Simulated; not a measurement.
Results of PBE0 (plane waves, PAW) for rock-salt MgSe.

Run with plane-wave cutoff 520 eV, 8×8×8 k mesh, scalar-relativistic PAW data made under PBE.

Cell (relaxed at this level):

```cif
data_MgSe
_chemical_formula_sum 'Mg1 Se1'
_space_group_name_H-M_alt 'P 1'
_space_group_IT_number 1
_cell_length_a 3.86517
_cell_length_b 3.86517
_cell_length_c 3.86517
_cell_angle_alpha 60.000
_cell_angle_beta 60.000
_cell_angle_gamma 60.000
loop_
_space_group_symop_operation_xyz
  'x, y, z'
loop_
_atom_site_label
_atom_site_type_symbol
_atom_site_fract_x
_atom_site_fract_y
_atom_site_fract_z
_atom_site_occupancy
Mg1 Mg 0.00000 0.00000 0.00000 1
Se1 Se 0.50000 0.50000 0.50000 1
```

### Question
Give the computed elastic constant C12, Poisson ratio, elastic constant C11, Voigt–Reuss–Hill bulk modulus, Young modulus and elastic constant C44.

### Answer

* **elastic constant C12**: 37.1 GPa
* **Poisson ratio**: 0.221
* **elastic constant C11**: 125 GPa
* **Voigt–Reuss–Hill bulk modulus**: 66.4 GPa
* **Young modulus**: 111 GPa
* **elastic constant C44**: 46.5 GPa

Elastic constants are with the ions relaxed.

The computed numbers hold no vibrational or temperature effects.
